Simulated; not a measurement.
Input:
A basis named .json is the Basis Set Exchange file of that set.

Input:
```yaml
crystal:
  periodic: [false, false, false]
  atoms:
    - {symbol: O, position_ang: [-1.05073224, -0.47616366, -0.00735618]}
    - {symbol: C, position_ang: [-0.07562986, 0.30382496, 0.00787443]}
    - {symbol: O, position_ang: [1.15136738, 0.07188593, -0.00312174]}
    - {symbol: H, position_ang: [-0.35130198, 1.41127208, 0.03657684]}
basis:
  gaussian:
    orbitals: cc-pwCVTZ.json
total_charge: -1
magnetization: {spin_polarized: false}
correlation: {method: ccsd_t, frozen_orbitals: {C: 0, H: 0, O: 0}}
```

**Question.** Which total energy does the run end on?

**Answer.** -189.09399 Eh (CCSD(T,full)/cc-pwCVTZ).

It need not be the lowest isomer of its formula. Whether it binds its extra electron was not tested at this geometry.
